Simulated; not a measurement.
Input: A basis named .json is the Basis Set Exchange file of that set.

Input:
```yaml
crystal:
  periodic: [false, false, false]
  atoms:
    - {symbol: O, position_ang: [-1.66114469, 0.13057589, 0.03706797]}
    - {symbol: C, position_ang: [-0.58344504, -0.40829064, -0.06362926]}
    - {symbol: S, position_ang: [1.04936424, 0.08782104, 0.00532698]}
basis:
  gaussian:
    orbitals: cc-pV_T+d_Z.json
    fitting: {mean_field: def2-universal-jkfit, correlation: cc-pVTZ-RIFIT.json}
total_charge: -1
magnetization: {spin_polarized: true, initial_magnetization: 1}
correlation: {method: mp2, electrons: outside_noble_gas}
```

Q: Which total energy does the run end on?

A: -510.86030 Eh (RI-MP2/cc-pV(T+d)Z). The basis has 99 functions.
